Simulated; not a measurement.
Born–Oppenheimer molecular dynamics of BH$_{6}$N$_{2}$ (9 atoms, charge 0, multiplicity 2). It starts at the highest image of a converged band, a first-order saddle point between two minima.

Method: UKS CAM-B3LYP/def2-SVP.

```yaml
ensemble: NVE (velocity Verlet)
time_step: 0.5 fs
steps_asked: 200
starting_velocities_drawn_for: 100 K
seed: 4946
```

Frames 5 fs apart, positions in Å.

Velocities at 10 fs (Å/ps):

```
B 0.77 0.59 -3.22
H -4.54 -5.93 15.94
N 0.70 0.33 -0.71
H 6.22 -8.71 -0.93
H 9.58 8.20 3.48
N -0.54 -0.33 -0.07
H -8.37 2.79 13.11
H -4.68 -4.96 2.54
H -8.71 2.25 11.32
```

```xyz
9
Properties=species:S:1:pos:R:3 time_fs=10 energy_less_start_eV=0.025 T=72
B 0.007 -0.010 -0.201
H -0.001 -0.371 1.581
N 1.269 0.087 -0.795
H 2.093 -0.207 -0.274
H 1.475 0.441 -1.723
N -1.274 0.199 -0.712
H -2.124 0.155 -0.137
H -1.455 0.419 -1.682
H -0.082 -0.684 2.342
9
Properties=species:S:1:pos:R:3 time_fs=15 energy_less_start_eV=0.003 T=97
B 0.011 -0.007 -0.216
H -0.030 -0.426 1.665
N 1.276 0.087 -0.797
H 2.090 -0.227 -0.305
H 1.511 0.474 -1.708
N -1.281 0.197 -0.709
H -2.080 0.169 -0.125
H -1.491 0.402 -1.689
H -0.123 -0.666 2.427
9
Properties=species:S:1:pos:R:3 time_fs=20 energy_less_start_eV=-0.027 T=130
B 0.012 -0.004 -0.229
H -0.071 -0.512 1.775
N 1.283 0.089 -0.804
H 2.113 -0.244 -0.307
H 1.507 0.497 -1.706
N -1.281 0.198 -0.714
H -2.094 0.172 -0.070
H -1.533 0.390 -1.673
H -0.162 -0.643 2.553
9
Properties=species:S:1:pos:R:3 time_fs=25 energy_less_start_eV=-0.054 T=160
B 0.015 -0.005 -0.240
H -0.118 -0.601 1.924
N 1.291 0.091 -0.811
H 2.099 -0.231 -0.321
H 1.481 0.508 -1.719
N -1.284 0.201 -0.716
H -2.041 0.169 -0.085
H -1.573 0.393 -1.678
H -0.202 -0.629 2.700
9
Properties=species:S:1:pos:R:3 time_fs=30 energy_less_start_eV=-0.088 T=198
B 0.021 -0.011 -0.250
H -0.165 -0.671 2.104
N 1.291 0.095 -0.823
H 2.128 -0.210 -0.323
H 1.470 0.500 -1.738
N -1.280 0.205 -0.724
H -2.069 0.154 -0.055
H -1.578 0.405 -1.669
H -0.246 -0.636 2.867
9
Properties=species:S:1:pos:R:3 time_fs=35 energy_less_start_eV=-0.129 T=242
B 0.025 -0.019 -0.256
H -0.208 -0.722 2.293
N 1.288 0.100 -0.836
H 2.127 -0.161 -0.354
H 1.475 0.478 -1.760
N -1.278 0.210 -0.725
H -2.045 0.135 -0.097
H -1.555 0.432 -1.680
H -0.296 -0.663 3.059
9
Properties=species:S:1:pos:R:3 time_fs=40 energy_less_start_eV=-0.159 T=276
B 0.026 -0.029 -0.258
H -0.249 -0.756 2.498
N 1.283 0.106 -0.855
H 2.140 -0.120 -0.357
H 1.465 0.455 -1.796
N -1.268 0.215 -0.730
H -2.078 0.108 -0.116
H -1.508 0.469 -1.685
H -0.350 -0.705 3.255
9
Properties=species:S:1:pos:R:3 time_fs=45 energy_less_start_eV=-0.175 T=294
B 0.028 -0.040 -0.255
H -0.288 -0.778 2.704
N 1.279 0.113 -0.875
H 2.128 -0.078 -0.362
H 1.429 0.429 -1.825
N -1.258 0.220 -0.734
H -2.087 0.079 -0.174
H -1.456 0.513 -1.683
H -0.408 -0.758 3.458
9
Properties=species:S:1:pos:R:3 time_fs=50 energy_less_start_eV=-0.174 T=293
B 0.034 -0.048 -0.250
H -0.325 -0.793 2.910
N 1.270 0.118 -0.893
H 2.128 -0.039 -0.389
H 1.392 0.410 -1.864
N -1.247 0.224 -0.740
H -2.092 0.046 -0.229
H -1.411 0.570 -1.690
H -0.467 -0.817 3.666
9
Properties=species:S:1:pos:R:3 time_fs=55 energy_less_start_eV=-0.163 T=280
B 0.042 -0.054 -0.246
H -0.363 -0.804 3.123
N 1.258 0.122 -0.909
H 2.153 -0.004 -0.443
H 1.355 0.392 -1.878
N -1.235 0.228 -0.752
H -2.110 0.004 -0.265
H -1.373 0.621 -1.669
H -0.525 -0.878 3.863
9
Properties=species:S:1:pos:R:3 time_fs=60 energy_less_start_eV=-0.146 T=262
B 0.045 -0.058 -0.242
H -0.400 -0.813 3.332
N 1.251 0.125 -0.922
H 2.157 0.023 -0.508
H 1.304 0.387 -1.909
N -1.224 0.229 -0.760
H -2.071 -0.023 -0.317
H -1.353 0.682 -1.674
H -0.584 -0.941 4.062
9
Properties=species:S:1:pos:R:3 time_fs=65 energy_less_start_eV=-0.125 T=238
B 0.046 -0.060 -0.241
H -0.437 -0.822 3.540
N 1.247 0.129 -0.937
H 2.182 0.031 -0.541
H 1.239 0.385 -1.916
N -1.210 0.231 -0.773
H -2.097 -0.059 -0.327
H -1.338 0.718 -1.643
H -0.641 -1.004 4.258
```

Of the whole run (100 fs, mean temperature of the second half 253 K): The conserved energy stayed within 0.076 meV per atom of its start (net change 0.054 meV per atom), so the integration is sound. The kinetic energy rose, since the run started high on the potential surface and went downhill. It ends in pieces (BH4N2 + H2), so much of that is their flight and rotation, not heat. A run of 0.1 ps of so small a system gives no equilibrium averages.

The run took 3.5 min on 4 threads of Intel(R) Xeon(R) Platinum 8259CL CPU @ 2.50GHz (Skylake/Cascade Lake), on a shared host, peak memory 0.2 GiB.
